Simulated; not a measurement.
1T (CdI2-type) PtS2, treated with PBE-D3(BJ) (PAW).

Rigid layers of the crystal as relaxed at this level are moved apart or together:

| run | k mesh | layer repeat (Å) | energy against free layers (meV/Å²) | gap on the mesh (eV) |
|---|---|---|---|---|
| 1 | 12×12×8 | 4.74 | -36.18 | 0.190 |
| 2 | 12×12×8 | 4.89 | -35.20 | 0.452 |
| 3 | 12×12×8 | 5.04 | -33.64 | 0.665 |
| 4 | 12×12×6 | 5.24 | -31.04 | 0.793 |
| 5 | 12×12×6 | 5.54 | -26.64 | 1.007 |
| 6 | 12×12×6 | 6.04 | -19.51 | 1.314 |
| 7 | 12×12×6 | 7.04 | -9.61 | 1.586 |
| 8 | 12×12×4 | 9.04 | -2.62 | 1.730 |

The lowest energy of these points lies at a layer repeat of 4.74 Å, the shortest in the series. The energy is still falling there, so these points don't bracket the minimum, which lies at a shorter repeat.

Spin–orbit coupling is not included.
